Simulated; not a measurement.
Input (SVWN5/def2-TZVPD):

Input:
```yaml
crystal:
  periodic: [false, false, false]
  atoms:
    - {symbol: C, position_ang: [-0.00170870, -0.66567344, 0.81387215]}
    - {symbol: C, position_ang: [-0.00719668, 0.66934088, 0.81082855]}
    - {symbol: C, position_ang: [0.00705435, -0.78630365, -0.69668354]}
    - {symbol: C, position_ang: [0.00060264, 0.78315033, -0.70026163]}
    - {symbol: H, position_ang: [-0.00295721, -1.40814764, 1.60151577]}
    - {symbol: H, position_ang: [-0.01456410, 1.41536330, 1.59507864]}
    - {symbol: H, position_ang: [-0.87601309, -1.24870475, -1.14280492]}
    - {symbol: H, position_ang: [0.89873399, -1.24138698, -1.13309362]}
    - {symbol: H, position_ang: [0.88851889, 1.24355459, -1.13875886]}
    - {symbol: H, position_ang: [-0.88622818, 1.23623681, -1.14847016]}
basis:
  gaussian:
    orbitals: def2-TZVPD
hamiltonian:
  xc: {name: SVWN5}
magnetization: {spin_polarized: true, initial_magnetization: 2}
```

End of the output:

```
WARN dft: RAYON_NUM_THREADS=4 ignored (pool sized by the plan → 4); use --threads N
Functional definition: SVWN5
integrals: 0.08 GiB planned
1002 factors; their error is unknown
mean field: 1.07 GiB planned
mean field evaluation 1: about -4187.0825 eV, gradient 5.3e1 eV
mean field evaluation 2: about -4142.3565 eV, gradient 1.0e2 eV
mean field evaluation 4: about -4200.6780 eV, gradient 1.1e1 eV
mean field evaluation 8: about -4201.2555 eV, gradient 2.5e-1 eV
mean field evaluation 16: about -4201.2051 eV, gradient 3.6e-4 eV
mean field evaluation 32: about -4200.9334 eV, gradient 6.4e0 eV
mean field -4201.20507703 eV, -154.3914389018 hartree, gradient 2.6e-5 eV, S^2 2.004074; 3 other end points of the search recorded, 0 dependent functions left out
reference -4201.20511865 eV, -154.3914404314 hartree; 16, 14 occupied and 186, 188 virtual orbitals, 1002 factors
Total energy: -4201.20511865 eV, -154.3914404314 hartree
```
